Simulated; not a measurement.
One change: `Cc1ccco1` becomes `c1ccoc1`.

PBE0-D4/def2-TZVP geometries, multiplicity 1.

| property | `Cc1ccco1` |
| --- | --- |
| size of the dipole moment (B3LYP/def2-TZVPP) / D | 0.59 |
| LUMO energy (ωB97M-V/def2-TZVPP) / eV | 2.55 |
| HOMO–LUMO gap (PBE/def2-TZVPP) / eV | 4.77 |
| LUMO energy (B3LYP/def2-TZVPP) / eV | 0.20 |
| HOMO energy (PBE/def2-TZVPP) / eV | -5.28 |
| HOMO energy (B3LYP/def2-TZVPP) / eV | -6.11 |

Q: Give the same properties after the change, and the shifts. (Estimate.)

A: The calculation gave: 
```tsv
property	`c1ccoc1`	shift
size of the dipole moment (B3LYP/def2-TZVPP) / D	0.60	0.01
LUMO energy (ωB97M-V/def2-TZVPP) / eV	2.42	-0.13
HOMO–LUMO gap (PBE/def2-TZVPP) / eV	4.96	0.19
LUMO energy (B3LYP/def2-TZVPP) / eV	0.04	-0.16
HOMO energy (PBE/def2-TZVPP) / eV	-5.64	-0.36
HOMO energy (B3LYP/def2-TZVPP) / eV	-6.47	-0.36
```

With PBE0 the HOMO falls by 0.37 eV and the LUMO falls by 0.16 eV, so the gap widens by about 0.21 eV. PBE moves the HOMO by -0.36 eV and ωB97M-V by -0.39 eV. The zero-point energy changes by -72.6 kJ/mol with -9 modes. Dipoles are sizes alone; their direction can turn.

B3LYP here is the variant with VWN-RPA as its local correlation; programs differ in this.

Positive LUMOs are unbound, so they and the gaps depend on the basis.

Wall times of runs on species here (9 to 12 atoms): PBE0-D4/def2-TZVPP single point (2 runs), 4 to 6 s each on 2 threads; PBE0-D4/def2-TZVP vibrational analysis (2 runs), 82 s to 4.6 min each on 2 threads, plus one NVIDIA H100 GPU for one of the runs. The processor was AMD EPYC 7R13 (where recorded). Some hosts and some GPUs were shared with other jobs. The program was a development build.
